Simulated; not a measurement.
Results of PBEsol (plane waves, PAW) for cubic perovskite KNbO3 (cubic high-temperature phase).

Run with plane-wave cutoff 520 eV, 8×8×8 k mesh, Fermi–Dirac smearing 0.01 eV, no spin polarisation, scalar-relativistic PAW data made under PBE.

Pressure at four volumes; x = ln(V/12.671 Å³). One pressure is withheld.

```json
[
 {"V (Å³/atom)": "11.910", "x": "-0.0619", "P (GPa)": "?"},
 {"V (Å³/atom)": "12.164", "x": "-0.0408", "P (GPa)": "8.51"},
 {"V (Å³/atom)": "12.671", "x": "0.0000", "P (GPa)": "0.00"},
 {"V (Å³/atom)": "13.431", "x": "0.0582", "P (GPa)": "-9.72"}
]
```

Q: Pass a parabola P(x) through the three rows shown, estimate the bulk modulus and its pressure derivative near zero pressure, and predict the withheld pressure.

A: Slopes between the rows: (0.00 − (8.51))/(0.0000 − (-0.0408)) = -208.58 and (-9.72 − (0.00))/(0.0582 − (0.0000)) = -167.01 GPa. Their difference over the span 0.0990 is c = 41.57/0.0990 = 419.9 GPa, so P(x) = 8.51 + (-208.58)(x − (-0.0408)) + 419.9 (x − (-0.0408))(x − (0.0000)). At the middle row B = −dP/dx = −[-208.58 + 419.9 × 0.0408] = 191.4 GPa, and B′ = dB/dP = 2c/B = 4.4. At x = -0.0619 the parabola gives 13.46 GPa; the run gives 13.52 GPa. The Birch–Murnaghan fit to the energies at all volumes has B0 = 190 GPa and B′ = 4.5.

Note: the relaxation could not lower the start's symmetry, so the cell can be a saddle point above a distorted one.

The program is a quantum-chemistry and plane-wave code.
